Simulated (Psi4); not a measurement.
# C3H7F (1-fluoropropane) at PBE/6-31G(d) (spherical functions)

What is the vertical ionisation energy of C3H7F (1-fluoropropane) at PBE/6-31G* (spherical functions)? 

Program for the calculation: Psi4 1.11.

6 further runs of the same task are left out: 5 that didn't finish, 1 set aside as unsound or not needed. Runs told in other sessions of the task aren't counted.

## Step 1: Starting point

C3H7F has 11 atoms, charge 0, and is taken as a singlet. As SMILES, `CCCF`. The coordinates come from a PBE0-D4/def2-TZVP relaxation. This is one conformer, not always the lowest.

Bond lengths: C1–C2 1.519 Å, C2–C3 1.507 Å, C3–F4 1.387 Å, C1–H5 1.091 Å, C1–H6 1.092 Å, C1–H7 1.094 Å, C2–H8 1.095 Å, C2–H9 1.096 Å, C3–H10 1.096 Å, C3–H11 1.094 Å. Some angles: C1–C2–C3 113.2°, C2–C3–F4 110.4°, C1–C2–H8 110.4°, C1–C2–H9 110.4°, C3–C2–H8 108.6°, C3–C2–H9 107.4°, C2–C1–H5 110.9°, C2–C1–H6 111.2°, C2–C1–H7 111.1°, C2–C3–H10 111.3°.

## Step 2: Energy and gradient at PBE/6-31G(d) (spherical functions)

Input file job.dat:

```
memory 2200 mb

molecule geom {
  C     -0.54732138     2.35350271    -0.29088554
  C      0.89136492    -0.08482981    -0.76176750
  C      0.01593039    -2.23739794     0.88463749
  F     -2.49014881    -2.81436912     0.37715154
  H     -2.56460402     2.09340081    -0.63290707
  H      0.11837244     3.86365845    -1.52884513
  H     -0.31458271     2.98894202     1.66188185
  H      0.71492119    -0.65537592    -2.74242724
  H      2.91301282     0.18755532    -0.40396675
  H      0.13829016    -1.74589907     2.89224473
  H      1.12476499    -3.94920635     0.54490253
  units bohr
  symmetry c1
}

set {
  basis                6-31G*
  puream               true
  e_convergence        1e-09
  d_convergence        1e-08
  scf_type             pk
  dft_radial_points    99
  dft_spherical_points 590
}

e, wfn = gradient("pbe", return_wfn=True)
oeprop(wfn, "WIBERG_LOWDIN_INDICES", "LOWDIN_CHARGES", "QUADRUPOLE")
```

Launch:

```console
$ psi4 -i job.dat -o job.out -n 1
```

job.out:

```text
[...]
  Running in c1 symmetry.
[...]
  Nuclear repulsion =  130.744369179972807
[...]
  Multiplicity = 1
[...]
  Nalpha       = 17
  Nbeta        = 17
[...]
    Number of basis functions: 70
[...]
   @RKS iter   1:  -217.72925199438490   -1.51147e-01   1.17408e-02 DIIS/ADIIS
[...]
   @RKS iter  12:  -218.09166844624707   -5.68434e-13   2.79358e-09 DIIS
[...]
    Orbital Energies [Eh]
    ---------------------
    Doubly Occupied:
       1A    -24.230136     2A     -9.948023     3A     -9.887422
       4A     -9.874530     5A     -1.065272     6A     -0.711535
       7A     -0.613642     8A     -0.528866     9A     -0.433935
      10A     -0.426921    11A     -0.395619    12A     -0.372390
      13A     -0.329983    14A     -0.317690    15A     -0.298771
      16A     -0.261842    17A     -0.261226
[...]
  @RKS Final Energy:  -218.09166844624707
   => Energetics <=
    Nuclear Repulsion Energy =            130.7443691799728072
    One-Electron Energy =                -556.9510868476995711
    Two-Electron Energy =                 237.2460940567639511
    DFT Exchange-Correlation Energy =     -29.1310448352842570
    Empirical Dispersion Energy =           0.0000000000000000
    VV10 Nonlocal Energy =                  0.0000000000000000
    Total Energy =                       -218.0916684462470698
[...]
  -Total Gradient:
     Atom            X                  Y                   Z
    ------   -----------------  -----------------  -----------------
       1       -0.000247774180    -0.000338760251     0.000824008816
       2       -0.001256429300    -0.000841594262    -0.000871277721
       3        0.001714206323     0.001867635493    -0.000004383632
       4        0.011199111700     0.001248512905     0.002814461144
       5        0.007068915095     0.001530719277     0.000969644608
       6       -0.002152037524    -0.005650660156     0.004250532109
       7       -0.000652775776    -0.002406735871    -0.006903482308
       8        0.000554297950     0.002035847088     0.006847775731
       9       -0.007242042220    -0.001462503094    -0.000652596688
      10       -0.002747620048    -0.002176969049    -0.007904217159
      11       -0.006223010401     0.006198852572     0.000630489557
[...]
 Multipole Moments:
 ------------------------------------------------------------------------------------
     Multipole            Electronic (a.u.)      Nuclear  (a.u.)        Total (a.u.)
 ------------------------------------------------------------------------------------
 L = 1.  Multiply by 2.5417464519 to convert [e a0] to [Debye]
 Dipole X            :         -3.6960109            4.2568865            0.5608756
 Dipole Y            :         -5.0004726            5.1952610            0.1947884
 Dipole Z            :          0.5752995           -0.5286460            0.0466535
 Magnitude           :                                                    0.5955674
 L = 2.  Multiply by 1.3450342976 to convert [e a0^2] to [Debye ang]
 Quadrupole XX       :        -89.3355633           70.2194607          -19.1161026
 Quadrupole XY       :        -33.9946268           32.9540561           -1.0405708
[...]
```

It took 24 s on 1 thread of AMD EPYC 7R43 (Zen 3), shared host; peak memory 1.4 GiB.

## Step 3: The doublet cation at the same level

Input file c3h7f.json:

```json
{
  "schema_name": "qcschema_input",
  "schema_version": 1,
  "molecule": {
    "schema_name": "qcschema_molecule",
    "schema_version": 2,
    "symbols": ["C", "C", "C", "F", "H", "H", "H", "H", "H", "H", "H"],
    "geometry": [-0.54732138, 2.35350271, -0.29088554, 0.89136492, -0.08482981, -0.7617675, 0.01593039, -2.23739794, 0.88463749, -2.49014881, -2.81436912, 0.37715154, -2.56460402, 2.09340081, -0.63290707, 0.11837244, 3.86365845, -1.52884513, -0.31458271, 2.98894202, 1.66188185, 0.71492119, -0.65537592, -2.74242724, 2.91301282, 0.18755532, -0.40396675, 0.13829016, -1.74589907, 2.89224473, 1.12476499, -3.94920635, 0.54490253],
    "molecular_charge": 1,
    "molecular_multiplicity": 2,
    "fix_symmetry": "c1",
    "fix_com": true,
    "fix_orientation": true
  },
  "driver": "gradient",
  "model": {
    "method": "pbe",
    "basis": "6-31G*"
  },
  "keywords": {
    "reference": "uks",
    "puream": true,
    "e_convergence": 1e-09,
    "d_convergence": 1e-08,
    "scf_type": "pk",
    "dft_radial_points": 99,
    "dft_spherical_points": 590,
    "maxiter": 100
  }
}
```

Launch:

```console
$ psi4 --qcschema c3h7f.json -n 1 --memory 2200MB
```

stdout, cut to the lines that bear on the results:

```text
[...]
  Running in c1 symmetry.
[...]
  Nuclear repulsion =  130.744369179972807
[...]
  Multiplicity = 2
[...]
  Nalpha       = 17
  Nbeta        = 16
[...]
    Number of basis functions: 70
[...]
   @UKS iter   1:  -217.27186976662122    3.06235e-01   1.24465e-02 ADIIS/DIIS
[...]
   @UKS iter  23:  -217.69439276464178   -1.27898e-12   3.99068e-09 DIIS
[...]
   @S^2 Observed:                7.509391284E-01
[...]
  @UKS Final Energy:  -217.69439276464178
   => Energetics <=
    Nuclear Repulsion Energy =            130.7443691799728072
    One-Electron Energy =                -547.8643935161890113
    Two-Electron Energy =                 228.1624604950583830
    DFT Exchange-Correlation Energy =     -28.7368289234839445
    Empirical Dispersion Energy =           0.0000000000000000
    VV10 Nonlocal Energy =                  0.0000000000000000
    Total Energy =                       -217.6943927646417762
  UHF NO Occupations:
  HONO-2 :   15  A 1.9998913
  HONO-1 :   16  A 1.9998739
[...]
 Multipole Moments:
[...]
  -Total Gradient:
     Atom            X                  Y                   Z
    ------   -----------------  -----------------  -----------------
       1       -0.000394794288     0.024306612861     0.005572721801
       2        0.002631768999    -0.051174715066    -0.016007723534
       3        0.010745579893     0.054582274556     0.026994152084
       4       -0.009999920525    -0.006599567960    -0.005898799148
       5        0.007855230303    -0.000253964225     0.011012401430
       6       -0.001225761256    -0.019364898765     0.006006420205
       7       -0.012447559216    -0.009330163151    -0.007990802273
       8        0.013658049438     0.011736836039     0.011477755395
       9       -0.007040912784     0.000769023028    -0.012039069166
      10       -0.001853051626    -0.013122649635    -0.014833378348
      11       -0.001913216717     0.008455171391    -0.004292204288
[...]
```

Wall time 68 s (1 thread of AMD EPYC 7R43 (Zen 3), shared host); peak memory 1.4 GiB.

## Step 4: Summary of results

Level: PBE/6-31G* (spherical functions).

| quantity | value |
| --- | --- |
| singlet C3H7F: total energy | -218.09167 Eh |
| singlet C3H7F: dipole moment | 1.51 D |
| singlet C3H7F: HOMO energy | -7.11 eV |
| singlet C3H7F: LUMO energy | 1.97 eV |
| singlet C3H7F: HOMO–LUMO gap | 9.08 eV |
| singlet C3H7F: largest force on an atom | 0.597 eV/Å |
| doublet cation: total energy | -217.69439 Eh |
| doublet cation: HOMO energy (highest over α and β) | -14.36 eV |
| doublet cation: LUMO energy (lowest over α and β) | -14.30 eV |
| doublet cation: ⟨S²⟩ | 0.751 |
| doublet cation: largest force on an atom | 3.180 eV/Å |
| vertical ionisation energy (to the doublet cation) | 10.810 eV |

The vertical ionisation energy comes to 10.81 eV (249 kcal/mol). The largest force (singlet C3H7F) is 0.60 eV/Å: the shape isn't a stationary point for this species at this level. −ε(HOMO) before ionisation, 7.11 eV, is 3.70 eV below this ionisation energy.
